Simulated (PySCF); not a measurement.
# C5H10O: the cost of one run

Programs: PySCF 2.14.0, with density-fitted response routines of our own. Each step states its level of theory. These are calculated values for one molecule in the gas phase, unless marked as measured. Atoms count from 0, in the outputs and in this text.

## Step 1: The molecule as given

16 atoms, charge 0, multiplicity 1; geometry from: MMFF94s.

Bonds of the start (Å): C0–C1 1.34, C1–O2 1.36, O2–C3 1.43, C3–C4 1.53, C3–C5 1.53, C0–H6 1.08, C0–H7 1.09, C1–H8 1.09, C3–H9 1.10, C4–H10 1.10, C4–H11 1.10, C4–H12 1.09, C5–H13 1.09, C5–H14 1.09, C5–H15 1.10.

## Step 2: Optimising the geometry at PBE0-D3(BJ)/def2-SVP

What the job is given:

```
{"job": {"xc": "PBE0", "basis": "def2-SVP", "d3": "d3bj", "grid": 1, "kind": "geom"}, "charge": 0, "multiplicity": 1}
C      2.404939    -0.242496     0.295067
C      1.531062     0.390984     1.084845
O      0.202373     0.632148     0.895782
C     -0.432273     0.191127    -0.310004
C     -1.644539     1.093697    -0.526132
C     -0.878963    -1.260712    -0.166636
H      2.139488    -0.676246    -0.660272
H      3.439290    -0.344384     0.608715
H      1.831420     0.809041     2.040616
H      0.228364     0.315052    -1.175884
H     -2.332390     1.040872     0.325223
H     -1.329585     2.139541    -0.611021
H     -2.188445     0.819216    -1.435179
H     -1.419636    -1.597647    -1.056545
H     -0.022283    -1.924765    -0.015310
H     -1.528823    -1.385428     0.706736
```

Run with:

```
$ OMP_NUM_THREADS=1 python probes_run.py task.json out
```

The driver reads the jobs from task.json and runs them one after another.

**Question.** How long does this first job take on 1 thread of Arm Neoverse N1, shared host, and how much memory does it need?

About 73 s, with a peak of 0.57 GiB.
